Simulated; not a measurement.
Someone proposes this structure and relaxes it. CH3O (intended: SMILES [CH2]O), flat 2D drawing taken as the geometry.

```xyz
5

C     -0.4541    -0.0692     0.0000
O      0.7283     0.6134     0.0000
H     -1.3807     0.4658     0.0000
H     -0.4541    -1.1429     0.0000
H      1.5606     0.1329     0.0000
```
Charge 0, spin multiplicity 2.

The numbers are results of frozen-core CCSD(T)/def2-TZVP, unrestricted, not measurements.

After 5 energy evaluations the energy has fallen by 2.81 kcal/mol and the intended bonds are there. The end point (Cs): first-order saddle, 455i cm⁻¹. The lowest imaginary mode moves mainly H4, H3. The symmetry of the start probably held the run here.
Displaced along the imaginary mode, the structure relaxes by a further 0.42 kcal/mol and now the bonds are those of the previous point (now against before: another conformation, H–C–O–H torsions 25/175° against 0/180°). The end point (C1): minimum.

Final geometry:
```xyz
5

C     -0.4397    -0.0846    -0.0441
O      0.7055     0.6625     0.0370
H     -1.3381     0.4875     0.1414
H     -0.3904    -1.1388     0.2071
H      1.4628     0.0733    -0.0613
```

At the end point <S²> of the reference = 0.76. Bonds are judged by distance (1.2 times the sum of covalent radii, 1.32 for bridging hydrogen, 1.5 where pieces are held stiffly; atoms across a flat four-ring of two O, N, S or halogen bridges, and doubly bridged s-block atoms, are not joined).
